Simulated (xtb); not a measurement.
Computed with GFN2-xTB in xtb.

```
xtb start.xyz --ohess tight --gfn 2 --chrg 0 --uhf 0 --iterations 400

# start.xyz
7

C      1.297107    -0.014120     0.002032
C      0.000000     0.000007    -0.000024
C     -1.297107     0.014127    -0.002053
H      1.845135    -0.572265    -0.748235
H      1.854774     0.531945     0.754082
H     -1.858992    -0.731319     0.548723
H     -1.840918     0.771625    -0.554524
```

Output:

```
[...]
          :  -> wf. convergence          0.1000000E-03 e    :
          :  Broyden damping             0.4000000          :
          :  net charge                          0          :
          :  unpaired electrons                  0          :
          ...................................................

 iter      E             dE          RMSdq      gap      omega  full diag
   1     -8.5729502 -0.857295E+01  0.312E-05    5.62       0.0  T
   2     -8.5729502 -0.211386E-11  0.206E-05    5.62    1832.5  T
   3     -8.5729502 -0.275158E-11  0.767E-06    5.62    4930.4  T

   *** convergence criteria satisfied after 3 iterations ***

         #    Occupation            Energy/Eh            Energy/eV
      -------------------------------------------------------------
         1        2.0000           -0.6154737             -16.7479
         2        2.0000           -0.5883259             -16.0092
         3        2.0000           -0.5227349             -14.2243
         4        2.0000           -0.4884890             -13.2925
         5        2.0000           -0.4884733             -13.2920
         6        2.0000           -0.4699985             -12.7893
         7        2.0000           -0.3940200             -10.7218
         8        2.0000           -0.3939643             -10.7203 (HOMO)
         9                         -0.1872737              -5.0960 (LUMO)
        10                         -0.1871891              -5.0937
        11                          0.1236517               3.3647
        12                          0.1892008               5.1484
        13                          0.3284661               8.9380
       ...                                ...                  ...
        16                          1.0927322              29.7348
      -------------------------------------------------------------
                  HL-Gap            0.2066906 Eh            5.6243 eV
             Fermi-level           -0.2906190 Eh           -7.9081 eV


         :::::::::::::::::::::::::::::::::::::::::::::::::::::
         ::                     SUMMARY                     ::
         :::::::::::::::::::::::::::::::::::::::::::::::::::::
         :: total energy              -8.375034580959 Eh    ::
         :: gradient norm              0.000109481964 Eh/a0 ::
         :: HOMO-LUMO gap              5.624336849287 eV    ::
         ::.................................................::
         :: SCC energy                -8.572950080522 Eh    ::
         :: -> isotropic ES            0.002160827424 Eh    ::
         :: -> anisotropic ES          0.000967520993 Eh    ::
         :: -> anisotropic XC          0.010686084045 Eh    ::
         :: -> dispersion             -0.002296902124 Eh    ::
         :: repulsion energy           0.197915499563 Eh    ::
         :: add. restraining           0.000000000000 Eh    ::
         :: total charge               0.000000000000 e     ::
         :::::::::::::::::::::::::::::::::::::::::::::::::::::

           -------------------------------------------------
          |                Numerical Hessian                |
           -------------------------------------------------
step length          :   0.00500
SCC accuracy         :   0.30000
Hessian scale factor :   1.00000
frozen atoms in %    :   0.00000    0
RMS gradient         :   0.00011
estimated CPU  time      0.00 min
estimated wall time      0.00 min

writing file <hessian>.

 projected vibrational frequencies (cm⁻¹)
eigval :       -0.00    -0.00    -0.00     0.00     0.00     0.00
eigval :      324.34   324.46   829.28   829.32   848.37   977.21
eigval :      977.23  1161.03  1371.21  1444.74  2104.34  3077.30
eigval :     3077.85  3084.86  3085.00
           -------------------------------------------------
          |                Property Printout                |
           -------------------------------------------------

    * Orbital Energies and Occupations

         #    Occupation            Energy/Eh            Energy/eV
      -------------------------------------------------------------
         1        2.0000           -0.6154737             -16.7479
         2        2.0000           -0.5883259             -16.0092
         3        2.0000           -0.5227349             -14.2243
         4        2.0000           -0.4884890             -13.2925
         5        2.0000           -0.4884733             -13.2920
         6        2.0000           -0.4699985             -12.7893
         7        2.0000           -0.3940200             -10.7218
         8        2.0000           -0.3939643             -10.7203 (HOMO)
         9                         -0.1872737              -5.0960 (LUMO)
        10                         -0.1871891              -5.0937
        11                          0.1236517               3.3647
        12                          0.1892007               5.1484
        13                          0.3284661               8.9380
        14                          0.3285281               8.9397
        15                          0.4082595              11.1093
        16                          1.0927322              29.7348
      -------------------------------------------------------------
                  HL-Gap            0.2066906 Eh            5.6243 eV
             Fermi-level           -0.2906190 Eh           -7.9081 eV

     #   Z          covCN         q      C6AA      α(0)
     1   6 C        2.833    -0.105    30.631     9.069
     2   6 C        1.962    -0.002    31.118     9.008
     3   6 C        2.833    -0.105    30.630     9.069
     4   1 H        0.926     0.053     2.286     2.364
     5   1 H        0.926     0.053     2.286     2.364
     6   1 H        0.926     0.053     2.286     2.364
     7   1 H        0.926     0.053     2.286     2.364

 Mol. C6AA /au·bohr⁶  :        514.813795
 Mol. C8AA /au·bohr⁸  :      12217.380863
 Mol. α(0) /au        :         36.604283

Wiberg/Mayer (AO) data.
largest (>0.10) Wiberg bond orders for each atom

 ---------------------------------------------------------------------------
     #   Z sym  total        # sym  WBO       # sym  WBO       # sym  WBO
 ---------------------------------------------------------------------------
     1   6 C    3.985 --     2 C    1.977     4 H    0.946     5 H    0.946
     2   6 C    3.978 --     1 C    1.977     3 C    1.977
     3   6 C    3.985 --     2 C    1.977     6 H    0.946     7 H    0.946
     4   1 H    0.997 --     1 C    0.946
     5   1 H    0.997 --     1 C    0.946
     6   1 H    0.997 --     3 C    0.946
     7   1 H    0.997 --     3 C    0.946
 ---------------------------------------------------------------------------

Topologies differ in total number of bonds
Writing topology from bond orders to xtbtopo.mol

molecular dipole:
                 x           y           z       tot (Debye)
 q only:        0.000      -0.000       0.000
   full:        0.000      -0.000       0.000       0.000
molecular quadrupole (traceless):
                xx          xy          yy          xz          yz          zz
 q only:        1.041      -0.017      -0.520       0.003       0.000      -0.521
  q+dip:        3.614      -0.059      -1.805       0.009       0.000      -1.809
   full:        1.918      -0.032      -0.958       0.005       0.000      -0.960

           -------------------------------------------------
          |                Geometry Summary                 |
           -------------------------------------------------

      molecular mass/u    :       40.0639707
   center of mass at/Å    :        0.0000009      -0.0000017      -0.0000198
  moments of inertia/u·Å² :        0.3389633E+01   0.5584331E+02   0.5584536E+02
rotational constants/cm⁻¹ :        0.4973292E+01   0.3018738E+00   0.3018627E+00

 * 6 selected distances

     #   Z          #   Z                                           value/Å
     1   6 C        2   6 C                                       1.2935022
     2   6 C        3   6 C                                       1.2935074 (max)
     1   6 C        4   1 H                                       1.0781452
     1   6 C        5   1 H                                       1.0781124 (min)
     3   6 C        6   1 H                                       1.0781617
     3   6 C        7   1 H                                       1.0781189

 * 2 distinct bonds (by element types)

   Z      Z             #   av. dist./Å        max./Å        min./Å
   1 H    6 C           4     1.0781346     1.0781617     1.0781124
   6 C    6 C           2     1.2935048     1.2935074     1.2935022

           -------------------------------------------------
          |               Frequency Printout                |
           -------------------------------------------------
 projected vibrational frequencies (cm⁻¹)
eigval :       -0.00    -0.00    -0.00     0.00     0.00     0.00
eigval :      324.34   324.46   829.28   829.32   848.37   977.21
eigval :      977.23  1161.03  1371.21  1444.74  2104.34  3077.30
eigval :     3077.85  3084.86  3085.00
 reduced masses (amu)
   1:  9.10   2:  3.32   3: 10.89   4:  9.14   5:  8.38   6: 10.74   7:  8.92   8:  8.92
   9:  3.59  10:  3.59  11:  1.01  12:  4.64  13:  4.64  14:  7.01  15:  1.83  16:  5.49
  17: 11.82  18:  1.49  19:  1.53  20:  2.08  21:  2.08
 IR intensities (km·mol⁻¹)
   1:  0.00   2:  0.00   3:  0.00   4:  0.00   5:  0.00   6:  0.01   7:  0.59   8:  0.59
   9: 43.68  10: 43.67  11:  0.23  12:  0.03  13:  0.03  14:  0.00  15:  3.48  16:  0.00
  17:154.33  18: 24.28  19:  0.31  20: 19.19  21: 19.18
 Raman intensities (Ä⁴*amu⁻¹)
Molecule has the following symmetry elements: 3*(C2) (S4) 2*(sigma)
It seems to be the D2d point group
   1:  0.00   2:  0.00   3:  0.00   4:  0.00   5:  0.00   6:  0.00   7:  0.00   8:  0.00
   9:  0.00  10:  0.00  11:  0.00  12:  0.00  13:  0.00  14:  0.00  15:  0.00  16:  0.00
  17:  0.00  18:  0.00  19:  0.00  20:  0.00  21:  0.00
 output can be read by thermo (or use thermo option).
 writing <g98.out> molden fake output.
 recommended (thermochemical) frequency scaling factor: 1.0
           -------------------------------------------------
          |             Thermodynamic Functions             |
           -------------------------------------------------

d2d symmetry found (for desy threshold:  0.10E+00) used in thermo

          ...................................................
          :                      SETUP                      :
          :.................................................:
          :  # frequencies                          15      :
          :  # imaginary freq.                       0      :
          :  linear?                             false      :
          :  only rotor calc.                    false      :
          :  symmetry                              d2d      :
          :  rotational number                       4      :
          :  scaling factor                  1.0000000      :
          :  rotor cutoff                   50.0000000 cm⁻¹ :
          :  imag. cutoff                  -20.0000000 cm⁻¹ :
          :.................................................:

    mode    ω/cm⁻¹     T·S(HO)/kcal·mol⁻¹    T·S(FR)/kcal·mol⁻¹   T·S(vib)
   ------------------------------------------------------------------------
   ------------------------------------------------------------------------

   temp. (K)  partition function   enthalpy   heat capacity  entropy
                                   cal/mol     cal/K/mol   cal/K/mol   J/K/mol
 298.15  VIB   1.73                  691.706      6.288      3.407
         ROT  0.196E+04              888.752      2.981     18.049
         INT  0.339E+04             1580.459      9.269     21.456
         TR   0.245E+27             1481.254      4.968     36.975
         TOT                        3061.7127    14.2369    58.4307   244.4741

       T/K    H(0)-H(T)+PV         H(T)/Eh          T*S/Eh         G(T)/Eh
   ------------------------------------------------------------------------
    298.15    0.487915E-02    0.584537E-01    0.277623E-01    0.306914E-01
   ------------------------------------------------------------------------

         :::::::::::::::::::::::::::::::::::::::::::::::::::::
         ::                  THERMODYNAMIC                  ::
         :::::::::::::::::::::::::::::::::::::::::::::::::::::
         :: total free energy          -8.344343153625 Eh   ::
         ::.................................................::
         :: total energy               -8.375034580959 Eh   ::
         :: zero point energy           0.053574595315 Eh   ::
         :: G(RRHO) w/o ZPVE           -0.022883167981 Eh   ::
         :: G(RRHO) contrib.            0.030691427333 Eh   ::
         :::::::::::::::::::::::::::::::::::::::::::::::::::::

optimized geometry written to: xtbopt.xyz

           -------------------------------------------------
          | TOTAL ENERGY               -8.375034580959 Eh   |
          | TOTAL ENTHALPY             -8.316580835864 Eh   |
          | TOTAL FREE ENERGY          -8.344343153625 Eh   |
          | GRADIENT NORM               0.000109484579 Eh/α |
          | HOMO-LUMO GAP               5.624337498191 eV   |
           -------------------------------------------------

------------------------------------------------------------------------
```

Cost: very roughly 0.08 core-seconds.
